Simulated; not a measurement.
Program: an electronic-structure code.

Input file:

```yaml
crystal:
  periodic: [false, false, false]
  atoms:
    - { symbol: Si, position_ang: [0.032569, 0.055451, 0.02316] }
    - { symbol: H, position_ang: [0.581053, -0.186595, 1.404785] }
    - { symbol: H, position_ang: [1.173703, 0.408007, -0.894424] }
    - { symbol: H, position_ang: [-0.921342, 1.219763, 0.078396] }
    - { symbol: Si, position_ang: [-1.078143, -1.867844, -0.761877] }
    - { symbol: H, position_ang: [-2.213967, -2.226719, 0.159791] }
    - { symbol: H, position_ang: [-1.633689, -1.620206, -2.139752] }
    - { symbol: H, position_ang: [-0.122684, -3.030358, -0.826779] }
basis:
  gaussian: { orbitals: def2-SVP }
hamiltonian:
  xc: revpbe
  dispersion: d4
md:
  timestep: 1.0
  n_steps: 25
  ensemble: nvt_nose_hoover
  temperature: 1500.0
  initial_velocities: maxwell_boltzmann
  seed: 500361
  nose_hoover: { tau: 50.0, chain_length: 5 }
  masses: [{ species: Si, mass: 0.0 }]
```

Launched with:

```bash
$ dft run input.yaml --threads 1 --pin off --max-ram 2048MiB --backend cpu --events-out ev --progress --plain --runs-dir out
```

Problem. What happens when this is run?

Solution. The input was rejected before any iteration.

```
Error: invalid value for `md.masses[].mass`: must be finite and > 0; got 0 u
```

Run time: the revPBE-D4/def2-SVP dynamics run behind this (8 atoms in its input) lasted 0.03 s of wall time on one thread of Arm Neoverse V2. The host was shared, so the time is rough. The program was a development build.
